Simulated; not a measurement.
CHF$_{3}$, triplet, at the geometry of the source list (a higher spin typed on purpose: for a closed-shell molecule this is an excited state); the program with B97M-V/cc-pVDZ.

Input for the program:
Input:
```yaml
crystal:
  periodic: [false, false, false]
  atoms:
    - {symbol: F, position_ang: [1.09170000, -0.61180000, -0.38280000]}
    - {symbol: C, position_ang: [0.00120000, 0.00460000, 0.05840000]}
    - {symbol: F, position_ang: [-1.06050000, -0.69170000, -0.33100000]}
    - {symbol: F, position_ang: [-0.05690000, 1.20690000, -0.50290000]}
    - {symbol: H, position_ang: [0.02450000, 0.09200000, 1.15840000]}
basis:
  gaussian:
    orbitals: cc-pVDZ
hamiltonian:
  xc: {name: B97M-V}
magnetization: {spin_polarized: true, initial_magnetization: 2}
accuracy: high
```

**Question.** Write the output that the program gives for this input, abridged.

**Answer.** 
```
Functional definition: B97M-V
1300 factors; integrals over basis functions are off by at most 3.6e-9 eV
mean field evaluation 1: about -9189.6800 eV, gradient 1.3e1 eV
mean field evaluation 2: about -9190.1346 eV, gradient 9.0e0 eV
mean field evaluation 4: about -9190.4511 eV, gradient 1.4e0 eV
mean field evaluation 8: about -9190.4543 eV, gradient 7.1e-2 eV
mean field evaluation 16: about -9190.4543 eV, gradient 3.3e-5 eV
mean field evaluation 32: about -9189.3231 eV, gradient 3.2e0 eV
mean field -9190.45434172 eV, -337.7429675443 hartree, gradient 4.5e-8 eV, S^2 2.002126; 5 other end points of the search recorded, 0 dependent functions left out
reference -9190.45434491 eV, -337.7429676619 hartree; 18, 16 occupied and 43, 45 virtual orbitals, 1300 factors
Total energy: -9190.45434491 eV, -337.7429676619 hartree
```
